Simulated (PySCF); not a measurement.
# BCl (SMILES [B]Cl) at SCS-MP2/def2-TZVPPD

What is the vertical ionisation energy of BCl at SCS-MP2/def2-TZVPPD? The job is set up through a Python script.

Program for the calculation: PySCF 2.14.0.

2 further runs of the same task are left out: 2 set aside as unsound or not needed.

## Step 1: The structure to begin with

BCl: 2 atoms, total charge 0, spin state singlet. As SMILES, `[B]Cl`. Geometry: relaxed at PBE0-D4/def2-TZVP.

Bond lengths: B1–Cl2 1.718 Å.

## Step 2: The energy at SCS-MP2/def2-TZVPPD

The input, geometry.xyz:

```xyz
2

B      0.000000     0.000000    -0.069660
Cl     0.000000     0.000000     1.648190
```

The input, input.py:

```python
from pyscf import gto, mp

mol = gto.Mole()
mol.atom = 'geometry.xyz'
mol.spin = 0
mol.max_memory = 1860
mol.basis = 'def2-tzvppd'
mol.verbose = 3
mol.build()

myscf = mol.RHF()
myscf.conv_tol = 1e-10
myscf.kernel()
if not myscf.converged:
    myscf = myscf.newton().run(myscf.mo_coeff, myscf.mo_occ)

pt = mp.MP2(myscf, frozen=6).run()
e_final = myscf.e_tot + 1.2 * pt.e_corr_os + pt.e_corr_ss / 3
print('E = %.10f Eh' % e_final)
```

Started as:

```bash
$ OMP_NUM_THREADS=1 python input.py
```

Standard output:

```text
converged SCF energy = -484.148792935408
E(RMP2) = -484.409987317154  E_corr = -0.26119438174595
E(SCS-RMP2) = -484.409386533236  E_corr = -0.260593597827384
E = -484.4093865332 Eh
```

It took 1.6 s on 1 thread of Arm Neoverse V1, shared host; peak memory 0.19 GiB.

## Step 3: The doublet cation, same level

The input, job.py:

```python
from pyscf import gto, scf, mp

mol = gto.Mole()
mol.atom = '''
B      0.000000     0.000000    -0.069660
Cl     0.000000     0.000000     1.648190
'''
mol.basis = 'def2-tzvppd'
mol.verbose = 3
mol.spin = 1
mol.max_memory = 1860
mol.charge = 1
mol.build()

hf = scf.UHF(mol)
hf.conv_tol = 1e-10
hf.kernel()
if not hf.converged:
    hf = hf.newton().run(hf.mo_coeff, hf.mo_occ)

pt = mp.MP2(hf, frozen=6).run()
energy = hf.e_tot + 1.2 * pt.e_corr_os + pt.e_corr_ss / 3
print('E = %.10f Eh' % energy)
```

Started as:

```bash
$ OMP_NUM_THREADS=1 python job.py
```

Standard output:

```text
converged SCF energy = -483.818065570515  <S^2> = 0.76036287  2S+1 = 2.0103362
E(UMP2) = -484.047915321533  E_corr = -0.229849751018211
E(SCS-UMP2) = -484.043564834759  E_corr = -0.225499264243487
E = -484.0435648348 Eh
```

It took 2.7 s on 1 thread of Arm Neoverse V1, shared host; peak memory 0.19 GiB.

## Step 4: Summary of results

At SCS-MP2/def2-TZVPPD, 6 core orbitals frozen:

| quantity | value |
| --- | --- |
| singlet BCl: total energy | -484.40939 Eh |
| singlet BCl: dipole moment (Hartree–Fock density) | 1.45 D |
| singlet BCl: HOMO energy (Hartree–Fock orbitals) | -10.35 eV |
| singlet BCl: LUMO energy (Hartree–Fock orbitals) | 1.36 eV |
| singlet BCl: HOMO–LUMO gap (Hartree–Fock orbitals) | 11.71 eV |
| singlet BCl: correlation energy (6 core orbitals frozen) | -260.6 mEh |
| doublet cation: total energy | -484.04356 Eh |
| doublet cation: HOMO energy (Hartree–Fock orbitals) (highest over α and β) | -21.22 eV |
| doublet cation: LUMO energy (Hartree–Fock orbitals) (lowest over α and β) | -7.88 eV |
| doublet cation: correlation energy (6 core orbitals frozen) | -225.5 mEh |
| doublet cation: ⟨S²⟩ of the reference determinant | 0.760 |
| vertical ionisation energy (to the doublet cation) | 9.955 eV |

The vertical ionisation energy comes to 9.95 eV (960 kJ/mol).
